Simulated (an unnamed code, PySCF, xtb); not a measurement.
Acid–base and redox partners of C=C(F)F. Isolated molecules, 0 K electronic values unless said otherwise. One relaxed conformer stands for each flexible species; it need not be the lowest. Strings in code marks are SMILES.

Quantity: bond dissociation enthalpy (X–H) at 298 K, in kJ/mol. HF references are unrestricted for open shells and restricted for singlets. Thermal and zero-point terms are GFN2-xTB rigid-rotor harmonic values (xtb).

Level 1: frozen-core CCSD(T)/cc-pVTZ // r2SCAN-D4/def2-TZVP (unnamed code)
Level 2: PBE-D3(BJ)/def2-TZVP // r2SCAN-D4/def2-TZVP (PySCF)
Level 3: B3LYP/3-21G // r2SCAN-D4/def2-TZVP (PySCF)
Level 4: HF/cc-pVTZ // r2SCAN-D4/def2-TZVP (unnamed code)

```
species                               level 2  level 3  level 4
------------------------------------  -------  -------  -------
H atom removed from C1: `[CH]=C(F)F`    475.6    495.1    377.9
```

Q: What does level 1 give for each?

A: 
- H atom removed from C1: `[CH]=C(F)F`: 489.1
